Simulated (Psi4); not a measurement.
# HSE06/aug-cc-pVDZ run of C2H2O (oxirene)

What is the vertical ionisation energy of C2H2O (oxirene) at HSE06/aug-cc-pVDZ? 

Program for the calculation: Psi4 1.11.

1 further run of the same task is left out (set aside as unsound or not needed).

### Step 1. The structure to begin with

C2H2O has 5 atoms, charge 0, and is taken as a singlet. SMILES: `C1=CO1`. The shape is that of a PBE0-D4/def2-TZVP optimisation.

Bond lengths: C1–C2 1.260 Å, C1–O3 1.481 Å, C2–O3 1.480 Å, C1–H4 1.071 Å, C2–H5 1.071 Å. Angles: C1–C2–O3 64.8°, C2–C1–O3 64.8°, C1–O3–C2 50.4°, C1–C2–H5 162.0°, O3–C2–H5 133.2°, C2–C1–H4 162.0°, O3–C1–H4 133.2°.

### Step 2. Energy and gradient at HSE06/aug-cc-pVDZ

job.py

```python
import psi4

psi4.set_memory('2200 MB')
psi4.set_num_threads(1)
psi4.core.set_output_file('psi4.out', False)

geom = psi4.geometry("""
C     -1.04089894    -0.34011291    -0.53231695
C      0.87019998     0.78206316     0.33686258
O      0.75812033    -1.96244279     0.86740319
H     -2.79520729    -0.70874178    -1.47347615
H      2.20782372     2.22919653     0.80150844
units bohr
symmetry c1
""")

psi4.set_options({
    'puream': True,
    'e_convergence': 1e-09,
    'd_convergence': 1e-08,
    'scf_type': 'pk',
    'dft_radial_points': 99,
    'dft_spherical_points': 590,
})

e_tot = psi4.gradient('hse06/aug-cc-pVDZ', molecule=geom)
print('gradient / Eh bohr^-1')
print(e_tot.np.round(6))
```

Launch:

```sh
$ python job.py
```

psi4.out:

```text
[...]
  Running in c1 symmetry.
[...]
  Nuclear repulsion =   61.888748815157371
[...]
  Multiplicity = 1
[...]
  Nalpha       = 11
  Nbeta        = 11
[...]
    Number of basis functions: 87
[...]
   @RKS iter   1:  -152.17368898181826   -3.06829e-01   6.20851e-03 DIIS/ADIIS
[...]
   @RKS iter  10:  -152.33251810658760   -1.86731e-11   3.93320e-09 DIIS
[...]
    Orbital Energies [Eh]
    ---------------------
    Doubly Occupied:
       1A    -19.222761     2A    -10.295433     3A    -10.293847
       4A     -1.077247     5A     -0.709880     6A     -0.615837
       7A     -0.538973     8A     -0.411206     9A     -0.377503
      10A     -0.376796    11A     -0.201756
[...]
  @RKS Final Energy:  -152.33251810658760
   => Energetics <=
    Nuclear Repulsion Energy =             61.8887488151573706
    One-Electron Energy =                -329.0531256285718769
    Two-Electron Energy =                 130.2906178283164991
    DFT Exchange-Correlation Energy =     -15.4587591214896012
    Empirical Dispersion Energy =           0.0000000000000000
    VV10 Nonlocal Energy =                  0.0000000000000000
    Total Energy =                       -152.3325181065875995
[...]
 Multipole Moments:
 ------------------------------------------------------------------------------------
     Multipole            Electronic (a.u.)      Nuclear  (a.u.)        Total (a.u.)
 ------------------------------------------------------------------------------------
 L = 1.  Multiply by 2.5417464519 to convert [e a0] to [Debye]
 Dipole X            :          0.2129720           -0.5140665           -0.3010945
 Dipole Y            :         -0.5511203            1.3306579            0.7795376
 Dipole Z            :          0.2435899           -0.5880856           -0.3444957
 Magnitude           :                                                    0.9038883
[...]
  -Total Gradient:
     Atom            X                  Y                   Z
    ------   -----------------  -----------------  -----------------
       1        0.012773415831     0.005008323234     0.006344727809
       2       -0.011206450945    -0.009072958849    -0.004552358138
       3       -0.002641595250     0.006843631471    -0.003023213702
       4        0.004158011688     0.000734915331     0.002263933994
       5       -0.003081635785    -0.003517530675    -0.001031282992
[...]
```

On the terminal:

```text
gradient / Eh bohr^-1
[[ 0.012773  0.005008  0.006345]
 [-0.011206 -0.009073 -0.004552]
 [-0.002642  0.006844 -0.003023]
 [ 0.004158  0.000735  0.002264]
 [-0.003082 -0.003518 -0.001031]]
```

Run time: 71 s. Hardware: 1 thread of Intel Xeon at 2.50GHz (Skylake/Cascade Lake), shared host; peak memory 1.1 GiB.

### Step 3. The doublet cation at the same level

c2h2o.xyz

```xyz
5
C2H2O
C     -0.550820    -0.179980    -0.281690
C      0.460490     0.413850     0.178260
O      0.401180    -1.038480     0.459010
H     -1.479160    -0.375050    -0.779730
H      1.168330     1.179640     0.424140
```

calc.py

```python
import psi4

psi4.set_memory('2200 MB')
psi4.set_num_threads(1)
psi4.core.set_output_file('psi4.out', False)

with open('c2h2o.xyz') as f:
    atoms = ''.join(f.readlines()[2:])
mol = psi4.geometry('1 2\n' + atoms + 'symmetry c1')

options = {'basis': 'aug-cc-pVDZ', 'reference': 'uks', 'puream': True, 'e_convergence': 1e-09, 'd_convergence': 1e-08, 'scf_type': 'pk', 'dft_radial_points': 99, 'dft_spherical_points': 590, 'maxiter': 100}
psi4.set_options(options)

e_tot, wfn = psi4.gradient('HSE06', return_wfn=True)
psi4.oeprop(wfn, 'QUADRUPOLE', 'WIBERG_LOWDIN_INDICES', 'MULLIKEN_CHARGES', title='HSE06')
print('gradient / Eh bohr^-1')
print(e_tot.np.round(6))
print(f'energy = {wfn.energy():.10f} Eh')
```

Launch:

```sh
$ python calc.py
```

psi4.out, shortened:

```text
[...]
  Running in c1 symmetry.
[...]
  Nuclear repulsion =   61.888748812203964
[...]
  Multiplicity = 2
[...]
  Nalpha       = 11
  Nbeta        = 10
[...]
    Number of basis functions: 87
[...]
   @UKS iter   1:  -151.96741503178214   -1.00555e-01   3.59796e-03 DIIS/ADIIS
[...]
   @UKS iter  12:  -152.01634253357102   -2.53806e-11   6.61583e-09 DIIS
[...]
   @S^2 Observed:                7.540826766E-01
[...]
  @UKS Final Energy:  -152.01634253357102
   => Energetics <=
    Nuclear Repulsion Energy =             61.8887488122039642
    One-Electron Energy =                -321.7567580666975005
    Two-Electron Energy =                 123.0250213752485990
    DFT Exchange-Correlation Energy =     -15.1733546543261024
    Empirical Dispersion Energy =           0.0000000000000000
    VV10 Nonlocal Energy =                  0.0000000000000000
    Total Energy =                       -152.0163425335710201
[...]
  -Total Gradient:
     Atom            X                  Y                   Z
    ------   -----------------  -----------------  -----------------
       1        0.023397822364     0.052998775549     0.002109934928
       2       -0.048128439566     0.010994927876    -0.030406325564
       3        0.023780263072    -0.061544742183     0.027208318242
       4        0.011283188255     0.005118335765     0.005462087167
       5       -0.010329709945    -0.007575078644    -0.004370507651
[...]
 Multipole Moments:
 ------------------------------------------------------------------------------------
     Multipole            Electronic (a.u.)      Nuclear  (a.u.)        Total (a.u.)
 ------------------------------------------------------------------------------------
 L = 1.  Multiply by 2.5417464519 to convert [e a0] to [Debye]
 Dipole X            :          0.1505837           -0.5140665           -0.3634828
 Dipole Y            :         -0.3898154            1.3306579            0.9408426
 Dipole Z            :          0.1722366           -0.5880856           -0.4158490
 Magnitude           :                                                    1.0909788
 L = 2.  Multiply by 1.3450342976 to convert [e a0^2] to [Debye ang]
 Quadrupole XX       :        -34.2943512           27.4404810           -6.8538703
 Quadrupole XY       :         -1.5581674            3.5104147            1.9522473
[...]
  Mulliken Charges: (a.u.)
   Center  Symbol    Alpha    Beta     Spin     Total
[...]
```

The script printed:

```text
gradient / Eh bohr^-1
[[ 0.023398  0.052999  0.00211 ]
 [-0.048128  0.010995 -0.030406]
 [ 0.02378  -0.061545  0.027208]
 [ 0.011283  0.005118  0.005462]
 [-0.01033  -0.007575 -0.004371]]
energy = -152.0163425336 Eh
```

It took 97 s on 1 thread of Intel Xeon at 2.50GHz (Skylake/Cascade Lake), shared host; peak memory 1.1 GiB.

### Step 4. What came out

At HSE06/aug-cc-pVDZ:

| quantity | value |
| --- | --- |
| singlet C2H2O: total energy | -152.33252 Eh |
| singlet C2H2O: dipole moment | 2.30 D |
| singlet C2H2O: HOMO energy | -5.49 eV |
| singlet C2H2O: LUMO energy | -0.91 eV |
| singlet C2H2O: HOMO–LUMO gap | 4.58 eV |
| singlet C2H2O: largest force on an atom | 0.778 eV/Å |
| doublet cation: total energy | -152.01634 Eh |
| doublet cation: HOMO energy (highest over α and β) | -15.56 eV |
| doublet cation: LUMO energy (lowest over α and β) | -11.77 eV |
| doublet cation: ⟨S²⟩ | 0.754 |
| doublet cation: largest force on an atom | 3.670 eV/Å |
| vertical ionisation energy (to the doublet cation) | 8.604 eV |

In words: Removing an electron at fixed nuclei costs 8.60 eV (198 kcal/mol). The largest force (singlet C2H2O) is 0.78 eV/Å: the shape isn't a stationary point for this species at this level. −ε(HOMO) before ionisation, 5.49 eV, is 3.11 eV below this ionisation energy. Mulliken charges (doublet cation) run from -0.28 on O3 to +0.84 on C1; in a basis this large or diffuse they mean little.
